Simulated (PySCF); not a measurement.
# HOMO energy and vertical ionisation energy

ωB97X-D3(BJ)/ma-def2-TZVP single points (PySCF) on relaxed neutral molecules. The ionisation energy is the difference of two SCF energies at the neutral's structure.

```
                               molecule  −ε(HOMO) / eV  vertical ionisation energy / eV
         methylketene, `CC=C=O` (C3H4O)           8.98                             9.08
                   `CCC(=O)CC` (C5H10O)           9.67                                ?
                     `CCC(C)=O` (C4H8O)           9.74                             9.60
             acetone, `CC(C)=O` (C3H6O)           9.80                             9.74
                     `CC(C)C=O` (C4H8O)           9.86                             9.84
    propionic acid, `CCC(=O)O` (C3H6O2)          10.68                            10.69
isopropyl formate, `CC(C)OC=O` (C4H8O2)          10.77                            10.77
```

Q: Fit a straight line to the complete rows and predict the ionisation energy of `CCC(=O)CC` (C5H10O).

A: IE = 0.193 + 0.9788·(−ε) (6 points, rms 0.07 eV, correlation 0.993). At 9.67 this gives 9.66 eV; the calculation itself gave 9.45 eV, so the fit is off by 0.21.

(3-pentanone) Run with `OMP_NUM_THREADS=1 python redox_run.py task.json out` on 1 thread of Arm Neoverse V1, a shared host. Structures, frequencies and single points: 57 min of wall time.
